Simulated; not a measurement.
# revPBE/def2-SVP run of C4H6 (cyclobutene)

Aim: the vertical ionisation energy of C4H6 (cyclobutene) at revPBE/def2-SVP, from 2 runs. 

The results are computed with an electronic-structure code.

**1. The structure to begin with**

The species is C4H6 (10 atoms), typed as a singlet with charge 0. SMILES: `C1=CCC1`. Geometry: relaxed at PBE0-D4/def2-TZVP.

Bond lengths: C1–C2 1.334 Å, C2–C3 1.508 Å, C1–C4 1.508 Å, C3–C4 1.558 Å, C1–H5 1.084 Å, C2–H6 1.084 Å, C3–H7 1.093 Å, C3–H8 1.094 Å, C4–H9 1.093 Å, C4–H10 1.094 Å. Some angles: C1–C2–C3 94.3°, C2–C1–C4 94.3°, C2–C3–C4 85.7°, C1–C4–C3 85.7°, C1–C2–H6 133.5°, C3–C2–H6 132.2°, C2–C1–H5 133.5°, C4–C1–H5 132.2°, C2–C3–H7 115.8°, C2–C3–H8 115.8°.

**2. The energy at revPBE/def2-SVP**

Contents of in.yaml:

```yaml
crystal:
  periodic: [false, false, false]
  atoms:
    - {symbol: C, position_ang: [-0.330000, 1.010500, -0.386400]}
    - {symbol: C, position_ang: [-1.095000, 0.121800, 0.249600]}
    - {symbol: C, position_ang: [0.015700, -0.884200, 0.415100]}
    - {symbol: C, position_ang: [0.909300, 0.154000, -0.327900]}
    - {symbol: H, position_ang: [-0.516400, 1.994800, -0.800900]}
    - {symbol: H, position_ang: [-2.137500, 0.111500, 0.547000]}
    - {symbol: H, position_ang: [-0.118800, -1.833400, -0.110700]}
    - {symbol: H, position_ang: [0.317500, -1.095900, 1.444600]}
    - {symbol: H, position_ang: [1.737300, 0.553600, 0.264000]}
    - {symbol: H, position_ang: [1.301000, -0.184000, -1.291300]}
basis:
  gaussian: {orbitals: def2-SVP}
hamiltonian: {xc: {name: revPBE}}
accuracy: high
output: {orbitals: {seedname: orbitals}}
```

Launch:

```console
$ dft run in.yaml --threads 1 --pin off --max-ram 3480MiB --events-out events.jsonl --progress --plain --runs-dir runs
```

Output:

```text
Warning: RAYON_NUM_THREADS=1 ignored (pool sized by the plan → 1); use --threads N
Functional definition: revPBE
  name "revPBE"
  parameter kappa = 1.245
  parameter beta = 0.06672455060314922
  exchange = pbe_x(kappa = kappa, mu = beta*pi^2/3)
  correlation = pbe_c(beta = beta)
2113 factors; integrals over basis functions are off by at most 3.3e-9 eV
mean field evaluation 1: about -4231.1774 eV, gradient 5.6e1 eV
mean field evaluation 2: about -4218.9794 eV, gradient 9.0e1 eV
mean field evaluation 4: about -4239.9964 eV, gradient 1.7e0 eV
mean field evaluation 8: about -4239.9986 eV, gradient 4.0e-2 eV
mean field evaluation 16: about -4239.9986 eV, gradient 5.1e-7 eV
mean field -4239.99861643 eV, -155.8170751794 hartree, gradient 5.6e-8 eV, S^2 0.000000; 0 other end points of the search recorded, 0 dependent functions left out
reference -4239.99862068 eV, -155.8170753357 hartree; 15, 15 occupied and 71, 71 virtual orbitals, 2113 factors
Total energy: -4239.99862068 eV, -155.8170753357 hartree
```

It took 6 s on 1 thread of Arm Neoverse V1, shared host; peak memory 0.22 GiB.

**3. The doublet cation at the same level**

Contents of job.yaml:

```yaml
basis:
  gaussian: {orbitals: def2-SVP}
crystal:
  periodic: [false, false, false]
  atoms:
    - {symbol: C, position_ang: [-0.330000, 1.010500, -0.386400]}
    - {symbol: C, position_ang: [-1.095000, 0.121800, 0.249600]}
    - {symbol: C, position_ang: [0.015700, -0.884200, 0.415100]}
    - {symbol: C, position_ang: [0.909300, 0.154000, -0.327900]}
    - {symbol: H, position_ang: [-0.516400, 1.994800, -0.800900]}
    - {symbol: H, position_ang: [-2.137500, 0.111500, 0.547000]}
    - {symbol: H, position_ang: [-0.118800, -1.833400, -0.110700]}
    - {symbol: H, position_ang: [0.317500, -1.095900, 1.444600]}
    - {symbol: H, position_ang: [1.737300, 0.553600, 0.264000]}
    - {symbol: H, position_ang: [1.301000, -0.184000, -1.291300]}
hamiltonian: {xc: {name: revPBE}}
output: {orbitals: {seedname: orbitals}}
accuracy: high
magnetization: {spin_polarized: true, initial_magnetization: 1}
total_charge: 1
```

Launch:

```console
$ dft run job.yaml --threads 1 --pin off --max-ram 3480MiB --events-out events.jsonl --progress --plain --runs-dir runs
```

Output:

```text
Warning: RAYON_NUM_THREADS=1 ignored (pool sized by the plan → 1); use --threads N
Functional definition: revPBE
  name "revPBE"
  parameter kappa = 1.245
  parameter beta = 0.06672455060314922
  exchange = pbe_x(kappa = kappa, mu = beta*pi^2/3)
  correlation = pbe_c(beta = beta)
2110 factors; integrals over basis functions are off by at most 3.4e-9 eV
mean field evaluation 1: about -4218.1061 eV, gradient 4.8e1 eV
mean field evaluation 2: about -4197.0165 eV, gradient 7.7e1 eV
mean field evaluation 4: about -4230.4440 eV, gradient 5.7e0 eV
mean field evaluation 8: about -4230.6135 eV, gradient 2.2e-1 eV
mean field evaluation 16: about -4230.6137 eV, gradient 5.5e-5 eV
mean field evaluation 32: about -4229.0149 eV, gradient 3.5e-1 eV
mean field -4230.61371643 eV, -155.4721864658 hartree, gradient 2.0e-8 eV, S^2 0.752766; 2 other end points of the search recorded, 0 dependent functions left out
reference -4230.61372040 eV, -155.4721866118 hartree; 15, 14 occupied and 71, 72 virtual orbitals, 2110 factors
Total energy: -4230.61372040 eV, -155.4721866118 hartree
```

Wall time 11 s (1 thread of Arm Neoverse V1, shared host); peak memory 0.28 GiB.

**4. Outcome**

At revPBE/def2-SVP:

| quantity | value |
| --- | --- |
| singlet C4H6: total energy | -155.81708 Eh |
| singlet C4H6: HOMO energy | -5.93 eV |
| singlet C4H6: LUMO energy | -0.33 eV |
| singlet C4H6: HOMO–LUMO gap | 5.61 eV |
| doublet cation: total energy | -155.47219 Eh |
| doublet cation: HOMO energy (highest over α and β) | -14.10 eV |
| doublet cation: LUMO energy (lowest over α and β) | -12.77 eV |
| doublet cation: ⟨S²⟩ | 0.753 |
| vertical ionisation energy (to the doublet cation) | 9.385 eV |

In words: Removing an electron at fixed nuclei costs 9.38 eV (906 kJ/mol). The negative HOMO energy of the first species, 5.93 eV, lies 3.45 eV below that difference.
